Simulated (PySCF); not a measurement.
Gas-phase reaction: 5 C4H8 (isobutene) = 2 C4H6 (cyclic) + 4 C3H7 (i-propyl)

Energies from PySCF (xtb for GFN2), thermal terms from the rigid-rotor harmonic-oscillator model, ideal gas at 1 bar. 'Table' is the NASA 1993 thermochemical table (part measured, part estimated). † marks an energy on the PBE0/def2-TZVP geometry and frequencies; other levels use their own. Open shells (unrestricted): C3H7 (i-propyl) (multiplicity 2); the rest are closed-shell singlets. GFN2 has no spin-polarisation term. The table's entry may be an old estimate for C4H6 (cyclic), C3H7 (i-propyl) (not checked at source).

```json
[
 {"level": "table", "ΔH°(298 K), kJ": "772.1"},
 {"level": "BLYP/def2-TZVP†", "ΔH°(298 K), kJ": "713.8"},
 {"level": "GFN2-xTB", "ΔH°(298 K), kJ": "___"},
 {"level": "HF/def2-TZVP†", "ΔH°(298 K), kJ": "548.1"},
 {"level": "PBE/def2-SVP", "ΔH°(298 K), kJ": "___"},
 {"level": "PBE/def2-TZVP†", "ΔH°(298 K), kJ": "___"},
 {"level": "r2SCAN/def2-TZVP†", "ΔH°(298 K), kJ": "663.2"},
 {"level": "LDA/def2-TZVP†", "ΔH°(298 K), kJ": "___"},
 {"level": "ωB97M-V/def2-TZVP†", "ΔH°(298 K), kJ": "739.6"}
]
```

### Question
What belongs in the gaps?

### Answer

- GFN2-xTB, ΔH°(298 K), kJ: 809.0
- PBE/def2-SVP, ΔH°(298 K), kJ: 672.7
- PBE/def2-TZVP†, ΔH°(298 K), kJ: 687.0
- LDA/def2-TZVP†, ΔH°(298 K), kJ: 767.4
